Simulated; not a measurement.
# AlS (doublet): trial inputs and their diagnosis at distance Al1–S2 = 2.471 Å

2 inputs are run for AlS (doublet) as typed; the log has to tell whether the result can be used and what must change.

Method: the settings change from run to run; program: unnamed code, Gaussian basis.

28 further runs of the same task are left out: 2 for a known fault of the program, 25 that didn't finish, 1 set aside as unsound or not needed.

### Step 1. What is computed

The geometry derives from a PBE0/def2-TZVP stationary point (not a proven minimum). One bond is set to the value named and the two fragments are kept rigid.

2 atoms, charge 0, spin multiplicity 2.

Atoms are counted from 1 here; the program's logs count them from 0.

Bond lengths: Al1–S2 2.471 Å.

### Step 2. Input 1

in.yaml reads:

```yaml
crystal:
  periodic: [false, false, false]
  atoms:
    - {symbol: Al, position_ang: [0.000000, 0.000000, 0.000000]}
    - {symbol: S, position_ang: [0.000000, 0.000000, 2.471000]}
basis:
  gaussian: {orbitals: 6-31G}
correlation: {method: fic_mrcisd_q, electrons: valence, active_space: {window: {electrons: 3, orbitals: 3}}}
magnetization: {spin_polarized: true, initial_magnetization: 1}
```

Run with:

```bash
$ dft run in.yaml --threads 1 --pin off --events-out ev --progress --plain --max-ram 2393MiB
```

The log of the run:

```text
Error: invalid value for `correlation.active_space`: it starts from restricted Hartree–Fock orbitals; set hamiltonian.xc: hf without magnetization.spin_polarized
```

Wall time 0.03 s (1 thread of INTEL XEON PLATINUM 8581C at 2.10GHz, shared host).

Diagnosis: The run was refused. An active space is asked on unrestricted orbitals. To mend it, drop spin_polarized: true.

### Step 3. Input 2

in.yaml reads:

```yaml
crystal:
  periodic: [false, false, false]
  atoms:
    - {symbol: Al, position_ang: [0.000000, 0.000000, 0.000000]}
    - {symbol: S, position_ang: [0.000000, 0.000000, 2.471000]}
basis:
  gaussian: {orbitals: 6-31G}
magnetization: {spin_polarized: false, initial_magnetization: 1}
correlation: {method: fic_mrcisd_q, electrons: all}
scf: {lower_state_search: off}
```

Same command.

The log of the run:

```text
Error: this correlation method needs an active space: name one as the reference
```

Run time: 0.03 s. Hardware: 1 thread of INTEL XEON PLATINUM 8581C at 2.10GHz, shared host.

What is wrong: The run was refused. This method needs an active space and has none. To mend it, add an active_space block.

### Step 4. How the runs ended

```tsv
input	level	ended	cause	time
1	MRCISD+Q(3,3)/6-31G	refused	an active space is asked on unrestricted orbitals	0.03 s
2	'fic_mrcisd_q'/6-31G	refused	this method needs an active space and has none	0.03 s
```

2 refused.

Hardware for the timed runs behind this: one thread of Intel Xeon Platinum 8581C. The machines were shared, and the program was a development build.
